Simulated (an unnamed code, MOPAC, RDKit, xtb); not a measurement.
Noncovalent pair: H2O (SMILES O) (first 3 atoms) with H2O (SMILES O); geometry from B3LYP-D3(BJ)/def2-TZVP, rigid monomers moved along the line of their centres of mass till O1···H5 is 2.22 Å.
(charge 0, multiplicity 1):
```
atom    x (Å)    y (Å)   z (Å)
----  -------  -------  ------
O     -0.0923   0.2460  0.6045
H      0.7779   0.2731  0.1918
H     -0.5507  -0.4981  0.1986
O      0.3003  -0.4202  3.6952
H      0.1401  -0.1442  2.7785
H     -0.0954   0.2652  4.2414
```

Monomers are frozen at their geometry in the pair; levels with a basis set take the counterpoise correction. RDKit's UFF carries no charges.

The state that PM7 reach isn't checked; PM7 holds dispersion and hydrogen-bond terms.

Run with the unnamed code with Gaussian orbitals; MOPAC for PM7 (differences of heats of formation); RDKit for the force fields; xtb for the GFN methods.

Problem. One of these levels gives -3.74 kcal/mol for the interaction energy. Which one is it?
(A) PM7
(B) HF/aug-cc-pVDZ
(C) UFF
(D) GFN1-xTB

Solution. B, HF/aug-cc-pVDZ. The others give 2.69 (UFF), -4.62 (PM7), -4.24 (GFN1-xTB)
